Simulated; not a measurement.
Ideal-gas functions of C2H3FO2, SMILES `OC(O)=CF` at 600 K and 1 bar, from a frequency run at PBE0-D4/def2-TZVP.

Molar mass 78.04 g/mol, point group C1 (symmetry number 1), electronic degeneracy 1, moments of inertia 46.197, 127.281, 173.224 u Å². Harmonic wavenumbers (cm⁻¹, unscaled): 172, 250, 308, 410, 488, 633, 638, 685, 966, 1112, 1210, 1232, 1351, 1438, 1834, 3292, 3824, 3838.

Use S(trans) = R[1.5 ln M + 2.5 ln T − 1.1517]; rotational temperatures θ = 24.2544 K / I; S(rot) = R[ln(√π/σ · √(T³/θAθBθC)) + 1.5]; for each mode x = 1.438777 ν̃/T, S = R[x/(eˣ − 1) − ln(1 − e⁻ˣ)] and H = RT x/(eˣ − 1); 1 cm⁻¹ = 0.0119627 kJ/mol; R = 8.31446 J/(mol·K).

Q: By hand: the entropy, in J/(mol·K).

A: Translation 177.7. Rotation: θ = 0.525, 0.1906, 0.14 K, giving 114.8. Vibration, mode by mode: 15.74, 12.69, 11.02, 8.78, 7.47, 5.60, 5.55, 5.06, 2.97, 2.25, 1.87, 1.80, 1.43, 1.21, 0.56, 0.03, 0.01, 0.01, in all 84.0. Electronic 0.0. Sum 376.5 J/(mol·K).

Q: By hand: H − E and G − E in kJ/mol, counted from the electronic energy.

A: Zero-point energy ½ × 23681 × 0.0119627 = 141.6; thermal vibration 28.2; translation, rotation and pV give 4 RT = 20.0. H − E = 189.8 kJ/mol, and G − E = 189.8 − 600 × 376.5/1000 = -36.1 kJ/mol.

Vibration gives 22 % of the entropy. The sum counts one conformer and one mirror image; others add a mixing term.

Wall times of runs on this molecule (8 atoms): PBE0-D4/def2-TZVP relaxation, 32 s; PBE0-D4/def2-TZVP vibrational analysis, 64 s. They ran on 2 threads of Intel Xeon Platinum 8581C. The hosts were shared with other jobs. The program was a development build.
